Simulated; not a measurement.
## How far each method lies from UCCSDT(Q) for CGeCl, quartet

Geometry: that of the CGeCl, doublet, kept fixed.

```xyz
3

C     0.0000    0.0000   -1.9083
Ge    0.0000    0.0000   -0.1123
Cl    0.0000    0.0000    2.0206
```

Basis cc-pVDZ. Correlated methods freeze the noble-gas cores and the filled d shells of p-block atoms, which leaves 15 electrons in 39 orbitals. R marks a restricted (for open shells ROHF) determinant, U an unrestricted one. Active spaces: valence = (13e, 11o, short of the full valence) chosen from the atoms' valence shells. No spin–orbit coupling is included, and no scalar relativity.

Full CI isn't at hand for all of this; UCCSDT(Q) serves as the reference, and is uncertain by about the last step of the cluster series. The frozen core follows each run's orbitals, which can shift R against U totals by a few meV for light atoms and by up to 0.1 eV past Ca.

- UHF ⟨S²⟩: 3.767
- T1 diagnostic (RCCSD): 0.0223
- largest doubles amplitude (RCCSD): 0.083
- T1 diagnostic (UCCSD): 0.0222

```tsv
level	E − E(UCCSDT(Q)) (kJ/mol)	wall time
UMP2	137.3	–
UCCSD	44.2	–
UCCSD(T)	9.3	39 s
UCCSDT	4.1	–
```

Run but not shown, since their state, orbitals or frozen core can't be matched to the reference's or they repeat it: RHF, UHF, RMP2, RCCSD, RCCSD(T), BCCD(T), RCCSDT, RCCSDT(Q), CASSCF (valence space), NEVPT2 (valence space), MRCISD (valence space), MRCISD+Q (valence space).

Times hold each run's SCF and search for its determinant on a shared host, so for small cases they say little of a method's own cost; they ran on 1 thread of Arm Neoverse V2.

Natural occupations of CASSCF (valence space) about the gap: 1.993 1.990 1.975 1.909 1.006 0.987 0.987 0.069 0.069 0.023; effectively unpaired electrons, Σ n²(2−n)², 3.07.
